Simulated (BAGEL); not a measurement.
# CN− (cyanide): HF/STO-3G (density fitting with qzvpp-jkfit)

What is the vertical singlet–triplet gap of CN− (cyanide) at HF/STO-3G (density fitting with qzvpp-jkfit)? 

The results are computed with BAGEL 1.2.2.

## 1. The system as given

The species is CN− (2 atoms), meant as a singlet with charge -1. As SMILES, `[C-]#N`. Geometry: relaxed at PBE0-D4/def2-TZVPD.

Bond lengths: C1–N2 1.170 Å.

## 2. A single-point energy at HF/STO-3G (density fitting with qzvpp-jkfit)

The input, input.json:

```json
{ "bagel" : [

{
  "title" : "molecule",
  "basis" : "sto-3g",
  "df_basis" : "qzvpp-jkfit",
  "angstrom" : "true",
  "geometry" : [
    { "atom" : "C", "xyz" : [       0.499700,      -0.161700,       0.257300 ] },
    { "atom" : "N", "xyz" : [      -0.499700,       0.161700,      -0.257300 ] }
  ]
},

{ "title" : "hf", "charge" : -1 },

{ "title" : "print", "file" : "orbitals.molden", "orbitals" : "true" }

]}
```

Started as:

```console
$ BAGEL_NUM_THREADS=1 BAGEL input.json > input.out
```

The program printed:

```text
* using 1 threads per process

  ===============================================================
  ===============================================================

  *** Geometry ***

  { "atom" : "C", "xyz" : [      0.944296,     -0.305569,      0.486227 ] },
  { "atom" : "N", "xyz" : [     -0.944296,      0.305569,     -0.486227 ] },

  Number of auxiliary basis functions:      152

  Since a DF basis is specified, we compute 2- and 3-index integrals:
    o Being stored without compression. Storage requirement is 0.000 GB

  Number of basis functions:       10
  Number of electrons      :       13

    * METHOD: MOLECULE                             0.02

  *** RHF ***

  === Nuclear Repulsion ===
    19.0009562819

      * DIIS with orbital gradients will be used.

  === RHF iteration (sto-3g) ===
      0        -90.90719635          0.03739861           0.00
      1        -90.91636509          0.03341023           0.00
      2        -90.93765040          0.00101173           0.00
      3        -90.93773335          0.00020357           0.00
      4        -90.93773531          0.00002957           0.00
      5        -90.93773539          0.00000115           0.00
      6        -90.93773539          0.00000003           0.00
      7        -90.93773539          0.00000001           0.00
    * SCF iteration converged.

    * Permanent dipole moment:
           (    0.141411,    -0.045760,     0.072814) a.u.

    * METHOD: HF                                   0.02

    * METHOD: PRINT                                0.00

  ===============================================================
```

It took 0.2 s on 1 thread of Arm Neoverse V2, shared host.

## 3. The triplet, same level

The input, hf.json:

```json
{ "bagel" : [

{
  "title" : "molecule",
  "basis" : "sto-3g",
  "df_basis" : "qzvpp-jkfit",
  "angstrom" : true,
  "geometry" : [
    { "atom" : "C", "xyz" : [    0.499700,   -0.161700,    0.257300 ] },
    { "atom" : "N", "xyz" : [   -0.499700,    0.161700,   -0.257300 ] }
  ]
},
{
  "title" : "uhf",
  "charge" : -1,
  "nopen" : 2
},
{
  "title" : "print",
  "file" : "orbitals.molden",
  "orbitals" : true
}

]}
```

Started as:

```console
$ BAGEL_NUM_THREADS=1 BAGEL hf.json > hf.out
```

The program printed:

```text
* using 1 threads per process

  ===============================================================
  ===============================================================

  *** Geometry ***

  { "atom" : "C", "xyz" : [      0.944296,     -0.305569,      0.486227 ] },
  { "atom" : "N", "xyz" : [     -0.944296,      0.305569,     -0.486227 ] },

  Number of auxiliary basis functions:      152

  Since a DF basis is specified, we compute 2- and 3-index integrals:
    o Being stored without compression. Storage requirement is 0.000 GB

  Number of basis functions:       10
  Number of electrons      :       13

    * METHOD: MOLECULE                             0.02

  *** Open-shell HF ***

  === Nuclear Repulsion ===
    19.0009562819

      * DIIS with orbital gradients will be used.

  === UHF iteration (sto-3g) ===
      0        -90.65550675          0.05893008           0.00
      1        -90.66965146          0.04198611           0.00
      2        -90.67769637          0.03446782           0.00
      3        -90.68559599          0.00680416           0.00
      4        -90.68908179          0.00466131           0.00
      5        -90.69301975          0.00444460           0.00
      6        -90.69313151          0.00156162           0.00
      7        -90.69356122          0.00536369           0.00
      8        -90.69398999          0.00106200           0.00
      9        -90.69461649          0.00093749           0.00
     10        -90.69463774          0.00029734           0.00
     11        -90.69465886          0.00005976           0.00
     12        -90.69465705          0.00004193           0.00
     13        -90.69466675          0.00001945           0.00
     14        -90.69466665          0.00000329           0.00
     15        -90.69466672          0.00000193           0.00
     16        -90.69466677          0.00000081           0.00
     17        -90.69466677          0.00000026           0.00
     18        -90.69466677          0.00000008           0.00
     19        -90.69466677          0.00000001           0.00
     20        -90.69466677          0.00000000           0.00
    * SCF iteration converged.

    * S^2 (UHF) is 2.1252

    * Permanent dipole moment:
           (   -0.418053,     0.135279,    -0.215259) a.u.

    * METHOD: UHF                                  0.04

    * METHOD: PRINT                                0.00

  ===============================================================
```

Wall time 0.22 s (1 thread of Arm Neoverse V2, shared host).

## 4. Results

At HF/STO-3G (density fitting with qzvpp-jkfit):

| quantity | value |
| --- | --- |
| singlet: total energy | -90.93774 Eh |
| singlet: HOMO energy | 1.23 eV |
| singlet: LUMO energy | 22.15 eV |
| singlet: HOMO–LUMO gap (to an unbound level, set by the basis) | 20.91 eV |
| triplet: total energy | -90.69467 Eh |
| triplet: ⟨S²⟩ | 2.125 |
| vertical energy of the triplet above the singlet | 6.614 eV |

What this shows: At this shape the triplet lies 6.61 eV (638 kJ/mol) above the singlet. For an anion a state so high probably lies above electron detachment. In a minimal basis such a difference can be off by several eV, whatever the method. The HOMO (singlet) lies at positive energy, 1.23 eV: the electron is unbound at this level or held by a compact basis; values depend on the basis. ⟨S²⟩ (triplet) is 2.13 where a pure triplet has 2.00: the reference is spin-contaminated.
